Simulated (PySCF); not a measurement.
First hyperpolarisability: cyclobutanecarbaldehyde, C5H8O

Molfile (atoms numbered from 1):
```
C5H8O
     RDKit          3D

 14 14  0  0  0  0  0  0  0  0999 V2000
   -2.8832    0.2577    0.5574 O   0  0  0  0  0  0  0  0  0  0  0  0
   -1.6871    0.2547    0.6661 C   0  0  0  0  0  0  0  0  0  0  0  0
   -0.7126    0.0286   -0.4484 C   0  0  0  0  0  0  0  0  0  0  0  0
    0.3675   -1.0370   -0.1120 C   0  0  0  0  0  0  0  0  0  0  0  0
    1.4397    0.0653   -0.0087 C   0  0  0  0  0  0  0  0  0  0  0  0
    0.4119    1.0997   -0.5074 C   0  0  0  0  0  0  0  0  0  0  0  0
   -1.2023    0.4311    1.6676 H   0  0  0  0  0  0  0  0  0  0  0  0
   -1.2788   -0.1315   -1.3767 H   0  0  0  0  0  0  0  0  0  0  0  0
    0.1846   -1.6210    0.8037 H   0  0  0  0  0  0  0  0  0  0  0  0
    0.5260   -1.7468   -0.9356 H   0  0  0  0  0  0  0  0  0  0  0  0
    2.3280   -0.0704   -0.6423 H   0  0  0  0  0  0  0  0  0  0  0  0
    1.7859    0.2483    1.0192 H   0  0  0  0  0  0  0  0  0  0  0  0
    0.5926    1.4611   -1.5292 H   0  0  0  0  0  0  0  0  0  0  0  0
    0.2593    1.9795    0.1374 H   0  0  0  0  0  0  0  0  0  0  0  0
  1  2  2  0
  2  3  1  0
  3  4  1  0
  4  5  1  0
  5  6  1  0
  6  3  1  0
  2  7  1  0
  3  8  1  0
  4  9  1  0
  4 10  1  0
  5 11  1  0
  5 12  1  0
  6 13  1  0
  6 14  1  0
M  END
```

Level of theory: PySCF, quadratic response CAM-B3LYP/def2-TZVPD first hyperpolarisability, Taylor convention, gas phase. Geometry: PBE0-D3(BJ)/def2-SVP.

Q: What is the first hyperpolarisability, and how does it disperse?

A: In au, Taylor convention; the vector part is βᵢ = ⅓ Σⱼ (βᵢⱼⱼ + βⱼᵢⱼ + βⱼⱼᵢ); β∥ is 3/5 of the vector part along the dipole, the dipole points from − to +:
| process | λ (nm) | β vector norm | β∥ | β HRS | depolarisation ratio |
| --- | --- | --- | --- | --- | --- |
| static β(0;0,0) | ∞ | 92.4 | -34.7 | 35.7 | 6.59 |
| second harmonic β(−2ω;ω,ω) | 1907 | 95.3 | -35.3 | 36.9 | 6.53 |
| Pockels β(−ω;ω,0) | 1907 | 93.4 | -34.9 | – | – |
| second harmonic β(−2ω;ω,ω) | 1064 | 102.5 | -36.9 | 39.8 | 6.38 |
| Pockels β(−ω;ω,0) | 1064 | 95.5 | -35.4 | – | – |

Q: Which lowest excitations, dipole and polarisabilities go with it?

A: S1 4.28 eV (f = 0.000); S2 6.94 eV (f = 0.011); S3 7.33 eV (f = 0.037); dipole 3.29 D; isotropic α 61.6 au static, 61.7 au at 1907 nm, 62.0 au at 1064 nm, 62.1 au at 953.5 nm, 63.4 au at 532 nm.

The PySCF run behind this (14 atoms in its input) took 51 s (wall time) on one thread of Arm Neoverse V2, with a peak memory of 1.1 GiB. The host was shared with other jobs, which can slow a run.
